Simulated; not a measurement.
Basis-set extrapolation for C2H3NO3, SMILES `N#COC(O)O` (PBE0-D4/def2-TZVP geometry, frozen core). Multiplicity 1, RHF reference.

|  | def2-TZVPP | def2-QZVPP |
| --- | --- | --- |
| HF | -356.641936 | -356.657450 |
| MP2 correlation | -1.207288 | -1.298256 |
| CCSD(T) correlation | -1.266522 | not run |

Energies in hartree. Use E(X) = E(∞) + A·exp(−7.88·√X) for Hartree–Fock and E(X) = E(∞) + B·X^(−2.97) for correlation, with X = 3 and 4, and add CCSD(T) minus MP2 of the smaller set to the MP2 limit.

Problem. What is the CCSD(T) energy at the basis-set limit?

Solution. HF limit: -356.657450 + (-0.015514) × 0.13774 = -356.65959. MP2 limit: -1.298256 + (-0.090968) × 0.74074 = -1.36564. Higher-order term: -1.266522 − (-1.207288) = -0.05923. Total: -358.08446 hartree, 462.1 kJ/mol below CCSD(T)/def2-TZVPP.

Wall-clock times of runs on this molecule (9 atoms): PBE0-D4/def2-TZVPP single point, 1.6 s; CCSD(T)/def2-TZVPP single point, 99 s. They ran on 4 threads (processor not recorded). The program was a development build.
